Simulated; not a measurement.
Input (RI-MP2/cc-pVTZ): A basis named .json is the Basis Set Exchange file of that set.

Input:
```yaml
crystal:
  periodic: [false, false, false]
  atoms:
    - {symbol: H, position_ang: [0.02052304, 0.05589807, 2.11750821]}
    - {symbol: N, position_ang: [0.01077974, 0.06690251, 1.11378704]}
    - {symbol: C, position_ang: [0.00317751, 1.25279840, 0.37969427]}
    - {symbol: C, position_ang: [0.00382693, -1.08826299, 0.34906554]}
    - {symbol: C, position_ang: [-0.00941279, 0.75716324, -0.93856272]}
    - {symbol: C, position_ang: [-0.00908496, -0.67184965, -0.96432736]}
    - {symbol: H, position_ang: [0.00842667, -2.07957621, 0.78181971]}
    - {symbol: H, position_ang: [-0.01825489, 1.38383848, -1.82374512]}
    - {symbol: H, position_ang: [-0.01719313, -1.32757185, -1.82731044]}
basis:
  gaussian:
    orbitals: cc-pVTZ
    fitting: {mean_field: def2-universal-jkfit, correlation: cc-pVTZ-RIFIT.json}
total_charge: -1
magnetization: {spin_polarized: false}
correlation: {method: mp2, electrons: outside_noble_gas}
```

Output:

```
WARN dft: RAYON_NUM_THREADS=4 ignored (pool sized by the plan → 4); use --threads N
Functional definition: HF
integrals: 0.17 GiB planned
449 factors; integrals over basis functions are off by at most 9.0e-1 eV
mean field: 0.51 GiB planned
mean field evaluation 1: about -5663.1653 eV, gradient 2.9e1 eV
mean field evaluation 2: about -5665.3923 eV, gradient 1.5e1 eV
mean field evaluation 4: about -5665.9786 eV, gradient 9.1e-1 eV
mean field evaluation 8: about -5665.9845 eV, gradient 1.5e-6 eV
mean field -5665.98448643 eV, -208.2210893342 hartree, gradient 1.5e-6 eV, S^2 0.000000; 0 other end points of the search recorded, 0 dependent functions left out
5 core orbitals not correlated
525 factors; their error is unknown
reference -5665.98448643 eV, -208.2210893342 hartree; 13, 13 occupied and 188, 188 virtual orbitals, 525 factors
second order -23.33842485 eV of doubles, -0.00000000 eV of singles
Total energy: -5689.32291128 eV, -209.0787606280 hartree
```
